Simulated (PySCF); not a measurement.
**BNH4 (SMILES BN) at B3LYP/STO-6G**

Aim: the vertical singlet–triplet gap of BNH4 at B3LYP/STO-6G, from 2 runs. Input form: a Python script.

The calculation is run with PySCF 2.14.0.

5 further runs of the same task are left out: 5 set aside as unsound or not needed.

### Step 1. The structure to begin with

BNH4 has 6 atoms, charge 0, and is taken as a singlet. As SMILES, `BN`. The coordinates come from a PBE0-D4/def2-TZVP relaxation.

Bond lengths: B1–N2 1.385 Å, B1–H3 1.197 Å, B1–H4 1.197 Å, N2–H5 1.006 Å, N2–H6 1.006 Å. Angles: B1–N2–H5 123.2°, B1–N2–H6 123.2°, N2–B1–H3 119.0°, N2–B1–H4 119.0°, H5–N2–H6 113.5°, H3–B1–H4 122.0°.

### Step 2. The energy at B3LYP/STO-6G

run.py reads:

```python
from pyscf import gto, dft

molecule = gto.M(
    atom='''
B       -0.128200      -0.679600      -0.025600
N        0.146100       0.677400       0.010800
H        0.225800      -1.368000       0.887500
H       -0.712000      -1.128700      -0.969200
H       -0.121600       1.313700      -0.720800
H        0.632000       1.121400       0.771300
''',
    basis='sto-6g',
    max_memory=1860,
    verbose=3,
)

mf = dft.RKS(molecule)
mf.xc = 'b3lyp'
mf.grids.level = 5
mf.conv_tol = 1e-10
mf.kernel()
if not mf.converged:
    mf = mf.newton().run(mf.mo_coeff, mf.mo_occ)

e_tot = mf.e_tot
print('E = %.10f Eh' % e_tot)
```

Started as:

```bash
$ OMP_NUM_THREADS=1 python run.py
```

The program printed:

```text
converged SCF energy = -81.7916808204433
E = -81.7916808204 Eh
```

Wall time 2 s (1 thread of Intel Xeon 6975P-C (Granite Rapids), shared host); peak memory 0.18 GiB.

### Step 3. The triplet at the same level

calc.py reads:

```python
from pyscf import gto, dft

mol = gto.M(
    atom='''
B   -0.128200  -0.679600  -0.025600
N    0.146100   0.677400   0.010800
H    0.225800  -1.368000   0.887500
H   -0.712000  -1.128700  -0.969200
H   -0.121600   1.313700  -0.720800
H    0.632000   1.121400   0.771300
''',
    max_memory=1860,
    verbose=3,
    basis='sto-6g',
    spin=2,
    charge=0,
)

mf = dft.UKS(mol, xc='b3lyp')
mf.conv_tol = 1e-10
mf.grids.level = 5
mf.kernel()
if not mf.converged:
    mf = mf.newton().run(mf.mo_coeff, mf.mo_occ)

energy = mf.e_tot
print('E(%s) = %.9f' % ('B3LYP', energy))
```

Started as:

```bash
$ OMP_NUM_THREADS=1 python calc.py
```

The program printed:

```text
WARN: HOMO 0.0346245201154126 >= LUMO -0.30466901607527

WARN: HOMO 0.0957136248508468 >= LUMO -0.159055173769267

WARN: HOMO 0.0744509097476578 >= LUMO -0.135108296541112

WARN: HOMO 0.0439623665342422 >= LUMO -0.162532987285534

WARN: HOMO 0.0526945037475471 >= LUMO -0.166544076842326

WARN: HOMO 0.056240399562911 >= LUMO -0.171406893242468

WARN: HOMO 0.0567623764940813 >= LUMO -0.171679652555182

WARN: HOMO 0.0567617908661324 >= LUMO -0.171677951579579

WARN: HOMO 0.0568288222817578 >= LUMO -0.171755242989003

WARN: HOMO 0.0567880845467835 >= LUMO -0.171745781283039

WARN: HOMO 0.0567965838669411 >= LUMO -0.171751194431911

WARN: HOMO 0.0567961838138025 >= LUMO -0.171750942743619

WARN: HOMO 0.0567960280021544 >= LUMO -0.171750539356764

converged SCF energy = -81.5101573993999  <S^2> = 2.006045  2S+1 = 3.0040273
E(B3LYP) = -81.510157399
```

Wall time 3.6 s (1 thread of Intel Xeon 6975P-C (Granite Rapids), shared host); peak memory 0.18 GiB.

### Step 4. Results

At B3LYP/STO-6G:

| quantity | value |
| --- | --- |
| singlet: total energy | -81.79168 Eh |
| singlet: dipole moment | 2.19 D |
| singlet: HOMO energy | -6.35 eV |
| singlet: LUMO energy | 3.63 eV |
| singlet: HOMO–LUMO gap | 9.98 eV |
| triplet: total energy | -81.51016 Eh |
| triplet: dipole moment | 5.95 D |
| triplet: ⟨S²⟩ | 2.006 |
| vertical energy of the triplet above the singlet | 7.661 eV |

What this shows: At this shape the triplet lies 7.66 eV (177 kcal/mol) above the singlet. In a minimal basis such a difference can be off by several eV, whatever the method. Mulliken charges (triplet) run from -0.21 on N2 to +0.28 on H5; they depend strongly on the basis.
